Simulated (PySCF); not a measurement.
Input for PySCF: R-MP2/6-31G* on ClF, a point of a bond scan (R = 2.215 Å).

```python
from pyscf import gto, scf, dft, mp
from pyscf.data.elements import chemcore

mol = gto.M(
    atom='''
    Cl   -0.00000000   -0.00000000   -0.56801217
    F     0.00000000    0.00000000    1.64723531
    ''',
    basis='6-31g*',
    cart=True,
    charge=0, spin=0, verbose=3, max_memory=1800)
mf = scf.RHF(mol)
mf.conv_tol = 1e-8
mf.max_cycle = 100
mf.kernel()
if not mf.converged:
    mf = mf.newton().run(mf.mo_coeff, mf.mo_occ)
pt = mp.MP2(mf, frozen=chemcore(mol)).run()
```

### Question
What total energy does the run end on?

### Answer
-559.0629 hartree.
